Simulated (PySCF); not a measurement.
An unknown gives this computed stick spectrum. Level of theory: TDDFT PBE0/def2-SVPD, vertical, gas phase, core orbitals frozen in the response in PySCF. Geometries: GFN2-xTB, one conformer each.

```tsv
state	λ (nm)	f
S1	252.8	0.0012
S2	175.8	0.035
S3	163.1	0.011
S4	157.9	0.246
S5	154.7	0.029
S6	153.5	0.060
S7	146.4	0.014
S8	145.3	0.150
```

Question: Which candidate is it? All have the formula C3H7N.
A. `CC(C)=N`
B. `NC1CC1`
C. `C=NCC`
D. `C=CCN`

Answer: C. Its S1, at 4.90 eV, is the lowest among the candidates; the nearest of the others has S1 at 5.43 eV. S1 is HOMO→LUMO (99%). Löwdin shares by element: HOMO nitrogen 59%, carbon 25% or more, hydrogen 6% or more; LUMO carbon 38% or more, nitrogen 36%, hydrogen 16% or more. At the same level the other candidates give, for their lowest levels:
- `NC1CC1`: 206 nm (f 0.022); 185 nm (f 0.006); 180 nm (f 0.005); 174 nm (f 0.007); 158 nm (f 0.017); T1 5.77 eV; HOMO -6.45, LUMO 0.91 eV
- `C=CCN`: 210 nm (f 0.017); 187 nm (f 0.010); 169 nm (f 0.059); 167 nm (f 0.171); 164 nm (f 0.032); T1 4.46 eV; HOMO -6.97, LUMO 0.22 eV
- `CC(C)=N`: 228 nm (f 0.002); 185 nm (f 0.040); 160 nm (f 0.012); 155 nm (f 0.001); 154 nm (f 0.028); T1 4.60 eV; HOMO -7.23, LUMO 0.22 eV

The values belong to the conformer `[CH2:1]=[N:2][CH2:3][CH3:4]`: C1–N2–C3–C4 -122°.
Triplets come from the Tamm–Dancoff approximation.

Run times: 4 timed runs behind this (TDDFT PBE0/def2-SVPD; inputs of 11 atoms) needed 8 to 18 s of wall time each, on one thread of Arm Neoverse N1 (where recorded). Some hosts were shared with other jobs, which can slow a run.
